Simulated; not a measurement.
# AlH3OS: composite energy at a relaxed geometry, by script

Aim: a composite energy at a relaxed geometry, for AlH3OS, run from a script. SMILES: [OH][AlH][SH].

Program: an electronic-structure code through its Python package. The levels of theory stand in the script. These are calculated values, not measurements.

## Step 1: The structure

Bond lengths: O1–Al2 1.821 Å, Al2–S3 2.248 Å, O1–H4 1.002 Å, Al2–H5 1.610 Å, S3–H6 1.419 Å. Angles: O1–Al2–S3 119.2°, O1–Al2–H5 120.0°, S3–Al2–H5 120.8°, Al2–O1–H4 99.3°, Al2–S3–H6 92.3°.

No structure file is read: the coordinates are typed or built in the script.

## Step 2: The script

The input, alh3os.py:

```python
# -*- coding: utf-8 -*-
"""Relax AlH3OS cheaply, then refine its energy."""

from dataclasses import dataclass
import itertools
import warnings

import dft
from ase.data import atomic_numbers, covalent_radii
import numpy as np


@dataclass
class RunConfig:
    basis: str = "def2-SVP"
    functional: str = "r2scan"


cfg = RunConfig()

warnings.simplefilter("ignore", dft.DeckWarning)

geometry_ang = [
    ("O", (-1.1825, -0.9899, -0.8237)),
    ("Al", (0.1024, 0.2238, -0.3835)),
    ("S", (0.6128, 0.5433, 1.7826)),
    ("H", (-1.9788, -0.3821, -0.8416)),
    ("H", (0.8901, 1.0185, -1.5407)),
    ("H", (1.5981, -0.4776, 1.7607)),
]
alh3os = dft.Crystal.molecule()
for symbol, xyz in geometry_ang:
    alh3os = alh3os.atom(symbol, xyz)

base = (
    alh3os.calculation()
    .basis(gaussian=cfg.basis)  # the orbital basis, by name
    .functional(cfg.functional)
)
symbols = [site.symbol for site in alh3os.cartesian_sites]
start = np.array([site.position_ang for site in alh3os.cartesian_sites], dtype=float)
report = base.relax(force_tolerance=0.01).run().report
end = np.array(report["positions_ang"])
# pairs closer than 1.2 times the sum of covalent radii, before or after
radius = [covalent_radii[atomic_numbers[s]] for s in symbols]
span = lambda where, i, j: np.linalg.norm(where[i] - where[j])
bonded = [(i, j) for i, j in itertools.combinations(range(len(symbols)), 2) if min(span(start, i, j), span(end, i, j)) < 1.2 * (radius[i] + radius[j])]
print("pair        before    after (A)")
for i, j in bonded:
    print(f"{symbols[i]}{i}-{symbols[j]}{j}".ljust(10), f"{span(start, i, j):8.4f} {span(end, i, j):8.4f}")

minimum = dft.Crystal.molecule()
for symbol, place in zip(symbols, end):
    minimum = minimum.atom(symbol, place.tolist())
at_minimum = minimum.calculation()
# MP2 extrapolated to the basis limit, plus the small-basis difference CCSD(T) - MP2
level = lambda method, basis: at_minimum.basis(gaussian=basis).correlation(method).run().report
small, large, cluster = level("mp2", "cc-pVDZ"), level("mp2", "cc-pVTZ"), level("ccsd_t", "cc-pVDZ")
corr = lambda each: (each["free_energy_ev"] - each["reference_energy_ev"]) / 27.211386246
mp2_limit = (27 * corr(large) - 8 * corr(small)) / 19
pieces = {"HF / cc-pVTZ": large["reference_energy_ev"] / 27.211386246, "MP2 correlation, DZ-TZ limit": mp2_limit, "CCSD(T) - MP2 / cc-pVDZ": corr(cluster) - corr(small)}
for name, value in pieces.items():
    print(f"{name:32s} {value:14.6f} Ha")
print(f"{'sum':32s} {sum(pieces.values()):14.6f} Ha")
print("T1 diagnostic", round(cluster["correlation"]["coupled_cluster"]["t1_diagnostic"], 4))
```

## Step 3: What the engine is handed

The engine receives this input (first run):

```yaml
crystal:
  periodic: [false, false, false]
  atoms:
    - { symbol: O, position_ang: [-1.1825, -0.9899, -0.8237] }
    - { symbol: Al, position_ang: [0.1024, 0.2238, -0.3835] }
    - { symbol: S, position_ang: [0.6128, 0.5433, 1.7826] }
    - { symbol: H, position_ang: [-1.9788, -0.3821, -0.8416] }
    - { symbol: H, position_ang: [0.8901, 1.0185, -1.5407] }
    - { symbol: H, position_ang: [1.5981, -0.4776, 1.7607] }
basis:
  gaussian:
    orbitals: def2-SVP
hamiltonian:
  xc: r2scan
relax:
  f_tol: 0.01
```

## Step 4: Running it

Run with:

```bash
$ python alh3os.py
```

The log of the run:

```text
pair        before    after (A)
O0-Al1       1.8215   1.6976
O0-H3        1.0019   0.9592
Al1-S2       2.2482   2.1929
Al1-H4       1.6097   1.5715
S2-H5        1.4190   1.3524
HF / cc-pVTZ                        -716.220775 Ha
MP2 correlation, DZ-TZ limit          -0.547961 Ha
CCSD(T) - MP2 / cc-pVDZ               -0.039922 Ha
sum                                 -716.808658 Ha
T1 diagnostic 0.0133
```

Run time: 57 s. Hardware: 1 thread of Arm Neoverse V1, shared host; peak memory 0.28 GiB.

## Step 5: How the relaxation of run 0 went

The steps of the relaxation:

| step | E - E(step 1) (eV) | largest force component (eV/Å) |
| --- | --- | --- |
| 1 | 0.0000 | 2.6725 |
| 2 | -0.1936 | 1.6936 |
| 3 | -0.3059 | 1.5299 |
| 4 | -0.3638 | 2.3137 |
| 5 | -0.5503 | 0.1677 |
| 6 | -0.5828 | 0.4327 |
| 7 | -0.6155 | 0.1998 |
| 8 | -0.6368 | 1.2077 |
| 9 | -0.7143 | 0.2311 |
| 10 | -0.7362 | 0.2175 |
| 11 | -0.7398 | 0.2877 |
| 12 | -0.7462 | 0.0237 |
| 13 | -0.7463 | 0.0205 |
| 14 | -0.7463 | 0.0047 |

Step 1 is the start.

Before: Bond lengths: O1–Al2 1.821 Å, Al2–S3 2.248 Å, O1–H4 1.002 Å, Al2–H5 1.610 Å, S3–H6 1.419 Å. Angles: O1–Al2–S3 119.2°, O1–Al2–H5 120.0°, S3–Al2–H5 120.8°, Al2–O1–H4 99.3°, Al2–S3–H6 92.3°.

After: Bond lengths: O1–Al2 1.698 Å, Al2–S3 2.193 Å, O1–H4 0.959 Å, Al2–H5 1.571 Å, S3–H6 1.352 Å. Angles: O1–Al2–S3 122.9°, O1–Al2–H5 117.8°, S3–Al2–H5 119.3°, Al2–O1–H4 131.4°, Al2–S3–H6 95.0°.

Run 0 is this relaxation; the runs after it count from 1.

## Step 6: Run by run

From the records of these 3 runs:

| run | basis | method | energy (eV) | iterations in all | CPU time (s) |
| --- | --- | --- | --- | --- | --- |
| 1 | cc-pVDZ | mp2 | -19498.1746 | 11 | 0.6 |
| 2 | cc-pVTZ | mp2 | -19502.9716 | 16 | 3.2 |
| 3 | cc-pVDZ | ccsd_t | -19499.2610 | 17 | 2.1 |

## Step 7: Summary of results

| quantity | value |
| --- | --- |
| T1 diagnostic | 0.0133 |
| composite energy | -716.808658 Ha |
| runs compared | 3 |

**Reading.** The dearest, run 2, took some 5.4 times as long as run 1. A T1 diagnostic under about 0.02 supports a single-reference treatment, as here. Run 0: After 13 moves the largest shift is 1.211 Å, of atom 6 (H). So large a move can change the bonding: the results belong to the relaxed structure. Reading the output:
- The sum leaves out core correlation, relativity, the Hartree-Fock basis error and zero-point energy; a DZ-TZ extrapolation is rough.
- Inner cores stay frozen, so this is valence correlation.
- For Al to Cl the sets with a tight d function, cc-pV(X+d)Z, are usual.
- An extrapolation from small basis sets is rough.
